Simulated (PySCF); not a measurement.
Bicyclo[2.1.0]pentane, C5H8.
SMILES with atom numbers: `[CH2:1]1[CH2:2][C@H:3]2[CH2:4][C@@H:5]12` (hydrogens: H6, H7 on C1; H8, H9 on C2; H10 on C3; H11, H12 on C4; H13 on C5)

Structure used (PBE0-D3(BJ)/def2-SVP), in Å, numbered top down from 1:
```xyz
13
C5H8 angstrom
C     -0.9351   -0.5720   -0.5910
C     -0.9916    0.6748    0.3340
C      0.5196    0.8257    0.1968
C      1.2049   -0.4245    0.6471
C      0.5752   -0.3968   -0.7087
H     -1.2768   -1.5301   -0.1649
H     -1.4631   -0.4073   -1.5409
H     -1.5507    1.5041   -0.1221
H     -1.3686    0.5232    1.3592
H      1.0577    1.7727    0.1021
H      0.7678   -1.0362    1.4466
H      2.2974   -0.3844    0.6595
H      1.1634   -0.5491   -1.6177
```

Level of theory: core-valence-separated Tamm–Dancoff BHandHLYP/aug-pcX-1 (pcseg-1 on H) in PySCF, non-relativistic, gas phase, PBE0-D3(BJ)/def2-SVP geometry. No empirical shift is added; at this level the pattern usually sits a few eV under experiment.

The lowest roots of each edge with f over 0.003 (five at most, numbered afresh; weaker and dark ones are left out), with transition dipoles (au) in the frame of the coordinates:

```tsv
root	edge	E (eV)	f	μx	μy	μz
1	C	285.66	0.0088	-0.0016	0.0285	0.0211
2	C	285.67	0.0162	0.0455	-0.0076	0.0134
3	C	285.74	0.0115	0.0334	-0.0126	0.0190
4	C	285.83	0.0046	0.0008	-0.0208	-0.0153
5	C	285.83	0.0226	0.0360	0.0271	-0.0345
```

**Question.** Molecules are fixed in this frame and the field points along (1, 0, −1)/√2. What effective strengths 3 f cos²θ do the roots have (θ between field and μ)?

**Answer.** root 1 (C1/C2): 0.005, root 2 (C1/C2): 0.011, root 3 (C4): 0.002, root 4 (C3/C5): 0.003, root 5 (C3/C5): 0.052. Root 5 is the strongest. Averaged over all orientations cos²θ is 1/3, which gives f back.

Cost: the PySCF run behind this (13 atoms in its input) took 34 s (wall time) on one thread (processor not recorded).
